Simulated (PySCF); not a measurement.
One ligand changed at a time: Pt(CO)3L. Gas-phase values, no solvent. One relaxed conformer stands for each flexible species; it need not be the lowest. Multiplicities are imposed; where one is given, others were not computed. Strings in code marks are SMILES.

A: ligand removed ([Pt(CO)3])
B: L = CNH ([Pt(CO)3(CNH)])
C: free ligand NCH (`C#N`)
D: free ligand N2 (`N#N`)
E: L = H2O

### Question
Put the candidates in order of LUMO, lowest first, for PBE-D3(BJ)/def2-TZVP // TPSS-D3(BJ)/def2-SVP (PySCF).

### Answer
A (-3.78 eV), E (-3.60 eV), D (-2.01 eV), B (-1.80 eV), C (-1.01 eV)
